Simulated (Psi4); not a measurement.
# UMN15/aug-cc-pVDZ (sweep point 5) run of BSiH2Cl (SMILES B[Si]Cl)

What is the vertical ionisation energy of BSiH2Cl at UMN15/aug-cc-pVDZ (sweep point 5)? 

Program for the calculation: Psi4 1.11.

4 further runs of the same task are left out: 4 set aside as unsound or not needed.

### 1 The molecule

The species is BSiH2Cl (5 atoms), meant as a triplet with charge 0. SMILES: `B[Si]Cl`. The coordinates come from a GFN2-xTB relaxation.

Bond lengths: B1–Si2 1.886 Å, Si2–Cl3 2.073 Å, B1–H4 1.174 Å, B1–H5 1.171 Å. Angles: B1–Si2–Cl3 123.8°, Si2–B1–H4 119.9°, Si2–B1–H5 120.3°, H4–B1–H5 119.8°.

### 2 A single-point energy at UMN15/aug-cc-pVDZ (sweep point 5)

File job.in:

```
memory 1600 MB

molecule system {
  0 3
  B     -0.674100     0.367960    -0.302510
  Si     0.334580    -1.081930     0.357550
  Cl     2.311390    -0.930270     0.961480
  H     -0.184480     1.431210    -0.387430
  H     -1.787390     0.213030    -0.629090
  units angstrom
  symmetry c1
}

set globals {
  reference            uks
  puream               true
  scf_type             pk
  dft_radial_points    75
  dft_spherical_points 302
  maxiter              150
}

E, wfn = energy("mn15/aug-cc-pVDZ", return_wfn=True)
print_variables()
```

Command:

```bash
$ psi4 -i job.in -o job.out -n 1
```

job.out, shortened:

```text
[...]
  Running in c1 symmetry.
[...]
  Nuclear repulsion =  108.028327319706790
[...]
  Multiplicity = 3
[...]
  Nalpha       = 20
  Nbeta        = 18
[...]
    Number of basis functions: 95
[...]
   @UKS iter   1:  -775.21239867003237   -3.14661e-01   5.06784e-03 ADIIS/DIIS
[...]
   @UKS iter  10:  -775.41083594332417   -5.35970e-08   4.29053e-07 DIIS
[...]
   @S^2 Observed:                2.003748800E+00
[...]
    Orbital Energies [Eh]
    ---------------------
    Alpha Occupied:
       1A   -100.395325     2A    -65.351615     3A     -9.181810
       4A     -7.208201     5A     -7.200938     6A     -7.200405
       7A     -6.711865     8A     -5.217533     9A     -3.746360
      10A     -3.746071    11A     -3.741031    12A     -0.880173
      13A     -0.610278    14A     -0.514143    15A     -0.420965
      16A     -0.412345    17A     -0.406693    18A     -0.386936
      19A     -0.271268    20A     -0.258250
    Alpha Virtual:
      21A     -0.041150    22A      0.001731    23A      0.035715
      24A      0.043773    25A      0.055560    26A      0.063159
[...]
  @UKS Final Energy:  -775.41083594332417
   => Energetics <=
    Nuclear Repulsion Energy =            108.0283273197067899
    One-Electron Energy =               -1285.1371284736255802
    Two-Electron Energy =                 432.2697046964287892
    DFT Exchange-Correlation Energy =     -30.5717394858340832
    Empirical Dispersion Energy =           0.0000000000000000
    VV10 Nonlocal Energy =                  0.0000000000000000
    Total Energy =                       -775.4108359433241731
[...]
 Multipole Moments:
 ------------------------------------------------------------------------------------
     Multipole            Electronic (a.u.)      Nuclear  (a.u.)        Total (a.u.)
 ------------------------------------------------------------------------------------
 L = 1.  Multiply by 2.5417464519 to convert [e a0] to [Debye]
 Dipole X            :          3.1611691           -3.3437392           -0.1825701
 Dipole Y            :         -2.3346652            2.0393104           -0.2953548
 Dipole Z            :          1.5604665           -1.5511353            0.0093312
 Magnitude           :                                                    0.3473519
[...]
```

Wall time 18 s (1 thread of Intel Xeon Platinum 8488C (Sapphire Rapids), shared host); peak memory 0.8 GiB.

### 3 The doublet cation

File job.in:

```
memory 1.6 GB

molecule {
  1 2
  B     -0.674100     0.367960    -0.302510
  Si     0.334580    -1.081930     0.357550
  Cl     2.311390    -0.930270     0.961480
  H     -0.184480     1.431210    -0.387430
  H     -1.787390     0.213030    -0.629090
  symmetry c1
}

set basis aug-cc-pVDZ
set reference uks
set puream true
set scf_type pk
set dft_radial_points 75
set dft_spherical_points 302
set maxiter 150

e_tot, wfn = energy("mn15", return_wfn=True)
```

Command:

```bash
$ psi4 -i job.in -o job.out -n 1
```

job.out, shortened:

```text
[...]
  Running in c1 symmetry.
[...]
  Nuclear repulsion =  108.028327319706790
[...]
  Multiplicity = 2
[...]
  Nalpha       = 19
  Nbeta        = 18
[...]
    Number of basis functions: 95
[...]
   @UKS iter   1:  -774.83896299610649    5.87752e-02   5.06209e-03 ADIIS/DIIS
[...]
   @UKS iter  14:  -775.07190475890116    5.46734e-07   6.29523e-07 DIIS
[...]
   @S^2 Observed:                7.551346946E-01
[...]
    Orbital Energies [Eh]
    ---------------------
    Alpha Occupied:
       1A   -100.639879     2A    -65.646468     3A     -9.422828
       4A     -7.451437     5A     -7.442148     6A     -7.440066
       7A     -6.961708     8A     -5.507248     9A     -4.038282
      10A     -4.033901    11A     -4.029701    12A     -1.107644
      13A     -0.848057    14A     -0.734831    15A     -0.643636
      16A     -0.629001    17A     -0.627351    18A     -0.605146
      19A     -0.484705
    Alpha Virtual:
      20A     -0.402625    21A     -0.257036    22A     -0.214433
      23A     -0.124370    24A     -0.105661    25A     -0.077848
[...]
  @UKS Final Energy:  -775.07190475890116
   => Energetics <=
    Nuclear Repulsion Energy =            108.0283273197067899
    One-Electron Energy =               -1275.6363392328917143
    Two-Electron Energy =                 422.9217701657071871
    DFT Exchange-Correlation Energy =     -30.3856630114233397
    Empirical Dispersion Energy =           0.0000000000000000
    VV10 Nonlocal Energy =                  0.0000000000000000
    Total Energy =                       -775.0719047589012689
[...]
 Multipole Moments:
 ------------------------------------------------------------------------------------
     Multipole            Electronic (a.u.)      Nuclear  (a.u.)        Total (a.u.)
 ------------------------------------------------------------------------------------
 L = 1.  Multiply by 2.5417464519 to convert [e a0] to [Debye]
 Dipole X            :          1.9925771           -3.3437392           -1.3511621
 Dipole Y            :         -2.3167271            2.0393104           -0.2774167
 Dipole Z            :          1.1792579           -1.5511353           -0.3718774
 Magnitude           :                                                    1.4285979
[...]
```

Wall time 23 s (1 thread of Intel Xeon Platinum 8488C (Sapphire Rapids), shared host); peak memory 0.8 GiB.

### 4 What came out

At UMN15/aug-cc-pVDZ (sweep point 5):

| quantity | value |
| --- | --- |
| triplet BSiH2Cl: total energy | -775.41084 Eh |
| triplet BSiH2Cl: dipole moment | 0.88 D |
| triplet BSiH2Cl: HOMO energy (highest over α and β) | -7.03 eV |
| triplet BSiH2Cl: LUMO energy (lowest over α and β) | -2.95 eV |
| triplet BSiH2Cl: ⟨S²⟩ | 2.004 |
| doublet cation: total energy | -775.07190 Eh |
| doublet cation: HOMO energy (highest over α and β) | -13.19 eV |
| doublet cation: LUMO energy (lowest over α and β) | -10.96 eV |
| doublet cation: ⟨S²⟩ | 0.755 |
| vertical ionisation energy (to the doublet cation) | 9.223 eV |

Removing an electron at fixed nuclei costs 9.22 eV (890 kJ/mol).
